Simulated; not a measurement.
Input (wB97X/def2-TZVPD):

Input:
```yaml
crystal:
  periodic: [false, false, false]
  atoms:
    - {symbol: C, position_ang: [-0.63354552, 0.08090805, 0.06592447]}
    - {symbol: F, position_ang: [0.75674088, -0.09664093, -0.07874374]}
    - {symbol: H, position_ang: [-0.92199398, -0.08337970, 1.14368245]}
    - {symbol: H, position_ang: [-0.91148040, 1.12915546, -0.24340512]}
    - {symbol: H, position_ang: [-1.17592039, -0.66145570, -0.58713050]}
basis:
  gaussian:
    orbitals: def2-TZVPD
hamiltonian:
  xc: {name: wB97X}
```

Output:

```
WARN dft: RAYON_NUM_THREADS=1 ignored (pool sized by the plan → 1); use --threads N
Functional definition: wB97X
integrals: 0.03 GiB planned
524 factors; their error is unknown
integrals: 0.06 GiB planned
207 factors; integrals over basis functions are off by at most 2.0e-5 eV
mean field: 0.31 GiB planned
mean field evaluation 1: about -3802.2309 eV, gradient 2.5e1 eV
mean field evaluation 2: about -3802.5534 eV, gradient 2.4e1 eV
mean field evaluation 4: about -3803.2338 eV, gradient 9.5e-1 eV
mean field evaluation 8: about -3803.2261 eV, gradient 3.7e-1 eV
mean field evaluation 16: about -3803.2262 eV, gradient 1.4e-5 eV
mean field -3803.22622969 eV, -139.7659860219 hartree, gradient 1.4e-5 eV, S^2 0.000000; 0 other end points of the search recorded, 0 dependent functions left out
reference -3803.22619637 eV, -139.7659847972 hartree; 9, 9 occupied and 95, 95 virtual orbitals, 524 factors
Total energy: -3803.22619637 eV, -139.7659847972 hartree
```
